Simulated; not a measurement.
# C₃H₄N₂: reading failed and doubtful runs

Aim: try 3 inputs for C₃H₄N₂ as typed, read how each ends, and find what has to change.

Method: the settings change from run to run; program: unnamed code, Gaussian basis.

## Step 1: The molecule

The geometry comes from an earlier relaxation with PBE0-D4 in a triple-zeta def2 set; it is a stationary point, not always the lowest conformer.

SMILES `c1cn[nH]c1`, 9 atoms, charge 0, spin multiplicity 1.

Atoms are counted from 1 here; the program's logs count them from 0.

Bond lengths: C1–C2 1.406 Å, C1–C5 1.374 Å, C1–H6 1.077 Å, C2–N3 1.323 Å, C2–H7 1.080 Å, N3–N4 1.332 Å, N4–C5 1.347 Å, N4–H8 1.004 Å, C5–H9 1.078 Å. Angles: C2–C1–C5 104.4°, C2–C1–H6 128.4°, C5–C1–H6 127.3°, C1–C2–N3 111.7°, C1–C2–H7 128.6°, N3–C2–H7 119.6°, C2–N3–N4 104.4°, N3–N4–C5 113.4°, N3–N4–H8 119.1°, C5–N4–H8 127.6°, C1–C5–N4 106.1°, C1–C5–H9 131.9°, N4–C5–H9 122.0°.

## Step 2: Attempt 1

in.yaml

```yaml
crystal:
  periodic: [false, false, false]
  atoms:
    - {symbol: C, position_ang: [0.293610, 0.948074, 0.191074]}
    - {symbol: C, position_ang: [1.132236, 0.041240, -0.480243]}
    - {symbol: N, position_ang: [0.559345, -1.142978, -0.623058]}
    - {symbol: N, position_ang: [-0.635590, -1.003916, -0.050978]}
    - {symbol: C, position_ang: [-0.846807, 0.227782, 0.452663]}
    - {symbol: H, position_ang: [0.489194, 1.975846, 0.447714]}
    - {symbol: H, position_ang: [2.128137, 0.202381, -0.864653]}
    - {symbol: H, position_ang: [-1.263632, -1.787544, -0.035996]}
    - {symbol: H, position_ang: [-1.768093, 0.492814, 0.946377]}
basis:
  gaussian: {orbitals: "6-31G*", nuclear_model: gaussian}
hamiltonian: {xc: {name: TPSS}, dispersion: d4}
output: {forces: true}
```

On the command line:

```bash
$ dft run in.yaml --threads 4 --pin off --events-out ev --progress --plain --max-ram 10444MiB
```

Output:

```text
Error: YAML parse error: error: line 15 column 19: hamiltonian.xc: no functional is named "TPSS"; the names, which are not case-sensitive, are SVWN5, SPW92, PBE, PBE0, PBEsol, revPBE, revPBE0, RPBE, rPW86-PBE, HSE06, wPBEh, LC-wPBE, HISS, HF, BLYP, B3LYP, B3LYP5, BHLYP, CAM-B3LYP, r2SCAN, r2SCANh, r2SCAN0, r2SCAN50, B97, wB97, wB97X, wB97X-V, B97M-V, wB97M-V, B2PLYP, B2GP-PLYP, PBE0-DH, PBE-QIDH
  --> <input>:15:19
   |
13 | basis:
14 |   gaussian: {orbitals: "6-31G*", nuclear_model: gaussian}
15 | hamiltonian: {xc: {name: TPSS}, dispersion: d4}
   |                   ^ hamiltonian.xc: no functional is named "TPSS"; the names, which are not case-sensitive, are SVWN5, SPW92, PBE, PBE0, PBEsol, revPBE, revPBE0, RPBE, rPW86-PBE, HSE06, wPBEh, LC-wPBE, HISS, HF, BLYP, B3LYP, B3LYP5, BHLYP, CAM-B3LYP, r2SCAN, r2SCANh, r2SCAN0, r2SCAN50, B97, wB97, wB97X, wB97X-V, B97M-V, wB97M-V, B2PLYP, B2GP-PLYP, PBE0-DH, PBE-QIDH
16 | output: {forces: true}
   |
```

It took 0.05 s on 4 threads of Intel Xeon Platinum 8175M at 2.50GHz, shared host.

**Diagnosis.** Refused before any calculation. The method's name isn't one that the program takes here. To mend it, name a functional that the program knows.

## Step 3: Attempt 2

in.yaml

```yaml
crystal:
  periodic: [false, false, false]
  atoms:
    - {symbol: C, position_ang: [0.318278, 0.910219, 0.105817]}
    - {symbol: C, position_ang: [1.336910, 0.021697, -0.408873]}
    - {symbol: N, position_ang: [0.694517, -1.058381, -0.619694]}
    - {symbol: N, position_ang: [-0.460924, -0.988367, 0.023386]}
    - {symbol: C, position_ang: [-0.855335, 0.265932, 0.499472]}
    - {symbol: H, position_ang: [0.458999, 2.040837, 0.522157]}
    - {symbol: H, position_ang: [2.070189, 0.216322, -0.843664]}
    - {symbol: H, position_ang: [-1.129157, -1.846712, 0.024916]}
    - {symbol: H, position_ang: [-1.679068, 0.477294, 0.909611]}
basis:
  gaussian: {orbitals: aug-cc-pVTZ}
hamiltonian: {xc: {name: B2PLYP}, dispersion: rvv10}
output: {forces: true}
```

The command is unchanged.

Output:

```text
Error: invalid value for `hamiltonian.dispersion`: this functional's text states its nonlocal part
```

Run time: 0.05 s. Hardware: 4 threads of Intel Xeon Platinum 8175M at 2.50GHz, shared host.

**Diagnosis.** The program refused the input. The dispersion term doesn't go with the functional. Its coordinates are also moved off the relaxed structure. Cure: leave the dispersion key out, or pick one that has parameters for this functional.

## Step 4: Attempt 3

in.yaml

```yaml
crystal:
  periodic: [true, true, true]
  atoms:
    - {symbol: C, position_ang: [0.293610, 0.948074, 0.191074]}
    - {symbol: C, position_ang: [1.132236, 0.041240, -0.480243]}
    - {symbol: N, position_ang: [0.559345, -1.142978, -0.623058]}
    - {symbol: N, position_ang: [-0.635590, -1.003916, -0.050978]}
    - {symbol: C, position_ang: [-0.846807, 0.227782, 0.452663]}
    - {symbol: H, position_ang: [0.489194, 1.975846, 0.447714]}
    - {symbol: H, position_ang: [2.128137, 0.202381, -0.864653]}
    - {symbol: H, position_ang: [-1.263632, -1.787544, -0.035996]}
    - {symbol: H, position_ang: [-1.768093, 0.492814, 0.946377]}
basis:
  gaussian: {orbitals: cc-pVTZ-DK}
magnetization: {spin_polarized: true, initial_magnetization: 0}
hamiltonian: {xc: {name: SVWN5}}
```

The command is unchanged.

Output:

```text
Error: YAML parse error: error: line 2 column 3: crystal: missing field `lattice` (a structure is typed as `lattice` and `atoms`, a molecule's as `atoms` in Å alone, or read from a run's directory, `checkpoint`)
 --> <input>:2:3
  |
1 | crystal:
2 |   periodic: [true, true, true]
  |   ^ crystal: missing field `lattice` (a structure is typed as `lattice` and `atoms`, a molecule's as `atoms` in Å alone, or read from a run's directory, `checkpoint`)
3 |   atoms:
4 |     - {symbol: C, position_ang: [0.293610, 0.948074, 0.191074]}
  |
```

Run time: 0.05 s. Hardware: 4 threads of Intel Xeon Platinum 8175M at 2.50GHz, shared host.

**Diagnosis.** The program refused the input. The molecule is marked periodic without a cell. To mend it, set periodic to false, or give a lattice.

## Step 5: How the tries ended

| attempt | level | ended | cause | time |
| --- | --- | --- | --- | --- |
| 1 | TPSS/6-31G* | refused | the method's name isn't one that the program takes here | 0.05 s |
| 2 | B2PLYP/aug-cc-pVTZ | refused | the dispersion term doesn't go with the functional | 0.05 s |
| 3 | SVWN5/cc-pVTZ-DK | refused | the molecule is marked periodic without a cell | 0.05 s |

In words: 3 refused. A refusal costs next to no computing time.
